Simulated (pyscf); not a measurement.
Structures and frequencies: ωB97X-D3(BJ)/def2-SVP in PySCF.

Problem. Estimate by transition-state theory the rate constant of H₃C–In(CH₃)–CH₃ + H₂S → CH₄ + H₃C–In(CH₃)–SH (singlet surface; C–In, H–S broken, C–H, In–S formed) at 600 K, with ωB97M-D3(BJ)/def2-TZVP energies (ideal gas, 1 atm, RRHO with modes under 100 cm⁻¹ raised to 100, one conformer, R ln 2 for chiral ones without a mode under 150 cm⁻¹; no tunnelling).

Solution. The electronic barrier is 11.5 kcal/mol and the thermal terms add +21.8, so ΔG‡ = 33.3 kcal/mol. With k_BT/h = 1.25e+13 s⁻¹ and RT = 1.192 kcal/mol, and a volume of 8.18e-20 cm³ per molecule at 1 atm, k = 7.8e-19 cm³ molecule⁻¹ s⁻¹. This takes a symmetry number of 1 for In(CH₃)₃ and so counts only one of its three equivalent methyl groups; counting all three would triple k. Wigner's tunnelling factor for 1261i cm⁻¹ would be 1.38, likely too low at so high a frequency. A shift of 1 kcal/mol in the barrier changes k by a factor 2.3. On the reactant side the descent ends in an adduct with a In–S contact, 11.4 kcal/mol under the separated species and 18.6 kcal/mol under the saddle at ωB97X-D3(BJ)/def2-TZVP. What is counted as formed (In–S) is already present as a longer contact in the reactant adduct; forming that adduct is a step of its own. At ωB97X-D3(BJ)/def2-TZVP the barrier from the zero used here is 7.2 kcal/mol. This is the saddle that the search found; another between the same sides may lie lower. Elements past Kr carry the def2 core potentials, without spin-orbit coupling.
